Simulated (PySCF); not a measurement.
Cartesian coordinates (Å):
```xyz
12

C      1.8985     0.0626    -0.4017
C      0.6264    -0.1863     0.3196
C     -0.6264     0.1852    -0.4924
C     -1.8985    -0.0612     0.2298
H      2.7845    -0.5214    -0.1960
H      1.9976     0.9136    -1.0632
H      0.6029     0.3895     1.2587
H      0.5645    -1.2360     0.6250
H     -0.6041    -0.3913    -1.4312
H     -0.5638     1.2345    -0.7996
H     -2.7887     0.5111     0.0096
H     -1.9929    -0.9004     0.9069
```
Charge 0, spin multiplicity 3.

**Question.** What is the computed dipole moment, highest occupied spin orbital and total energy (B3LYP-D3(BJ)/def2-TZVP (PySCF))?

**Answer.** 
| Item | Result |
|---|---|
| dipole moment | 0.00 D |
| highest occupied spin orbital | -5.62 eV |
| total energy | -4277.35 eV |
